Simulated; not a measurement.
The Si1–H2 bond of SiH is stretched (multiplicity 2).


Frozen-core correlation.

Codes used: unnamed code (Gaussian orbitals).

FIC-MRCISD+Q on CASSCF(5,5)/cc-pV(T+d)Z, total energies (hartree):

```csv
R (Å),CASSCF,MRCISD,weight c² of the reference
1.530,-289.468872,-289.544088,0.94809
2.677,-289.390454,-289.457077,0.94438
6.118,-289.366004,-289.429568,0.94381
```

Task: Add the Davidson correction (E_MRCISD − E_CASSCF)(1 − c²)/c² and give the energies above the first point at the three levels.

Result: 
Corrections (hartree): -0.004118, -0.003924, -0.003784. Above the first point (kcal/mol):
- R = 2.677 Å: CASSCF 49.2, MRCISD 54.6, with the correction 54.7
- R = 6.118 Å: CASSCF 64.6, MRCISD 71.9, with the correction 72.1

The program is an electronic-structure code.
